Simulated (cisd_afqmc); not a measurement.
Input (AFQMC/CISD/cc-pV(D+d)Z; cisd_afqmc is a phaseless AFQMC code with CISD trial states that reads the integrals written by the unnamed code): A basis named .json is the Basis Set Exchange file of that set.

Unnamed-code input:
```python
import cisd_afqmc

open("ham.yaml", "w").write("""\
crystal:
  periodic: [false, false, false]
  atoms:
    - {symbol: C, position_ang: [0.04738605, -0.73399474, -0.76077700]}
    - {symbol: S, position_ang: [-0.05175946, -0.05642156, 0.82248580]}
    - {symbol: C, position_ang: [-0.02223317, 0.71256593, -0.86933753]}
    - {symbol: H, position_ang: [0.77601324, -1.44171845, -1.12765131]}
    - {symbol: H, position_ang: [0.86305124, 1.29896650, -1.09971049]}
    - {symbol: H, position_ang: [-0.96183053, 1.17406972, -1.15172393]}
basis:
  gaussian:
    orbitals: cc-pV_D+d_Z.json
magnetization: {spin_polarized: true, initial_magnetization: 1}
correlation: {method: ccsd, electrons: outside_noble_gas, hamiltonian_folder: ham}
""")
rep = cisd_afqmc.dft("ham.yaml")
e_ccsd = rep["correlation"]["coupled_cluster"]["energy"]["hartree"]
out = cisd_afqmc.run("ham", e_ccsd, trial="CISD", walkers=100, populations=8, threads=8, dt=0.005, steps=40, early=24, settle=10, least=32,
    cut=5e-5, rank_cut=2e-4, target=0.0004, seconds=1500, seed=1, memory=17280, gpu=False)
```

Output:

```
orbitals 59, occupied [9, 8], factors 357 of 620, rank of the doubles 399 of 858
E(HF) = -474.938022
E(CCSD) on the cut factors = -475.358476, shift to the whole factors -0.000014
Energy of the trial state on the determinant = -475.358425
  tau behind 7.2 of longer steps, mean of the populations' last blocks
   2.0  -475.37691
   4.0  -475.37852
   6.0  -475.37354
   8.0  -475.37575
  10.0  -475.37759
  12.0  -475.37803
  14.0  -475.37604
  16.0  -475.37725
  18.0  -475.37501
  20.0  -475.37968
  22.0  -475.37647
  24.0  -475.37731
blocks 969 (1 outliers left out), error by blocks joined: 1: 0.00021, 2: 0.00027, 4: 0.00032, 8: 0.00037, 16: 0.00040
E(AFQMC/CISD) = -475.37660 +/- 0.00040
```
